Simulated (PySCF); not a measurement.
Gas-phase reaction: 3 C3H4 (cyclic) + C3H6 (propylene) = 3 C4H6 (cyclic)

Energies from PySCF, thermal terms from the rigid-rotor harmonic-oscillator model, ideal gas at 1 bar. The comparison is the NASA 1993 polynomial table, which mixes measured and estimated data. † marks an energy on the PBE0/def2-TZVP geometry and frequencies. All species are closed-shell singlets. The table's entry may be an old estimate for C3H4 (cyclic), C4H6 (cyclic) (not checked at source).

ωB97M-V/def2-TZVP† gives ΔH°(298 K) = -384.4 kJ.

Task: What does ωB97X-V/def2-TZVP† give, and where does the table lie?

Result: ωB97X-V/def2-TZVP†: -392.4 kJ. Table: -380.9 kJ.
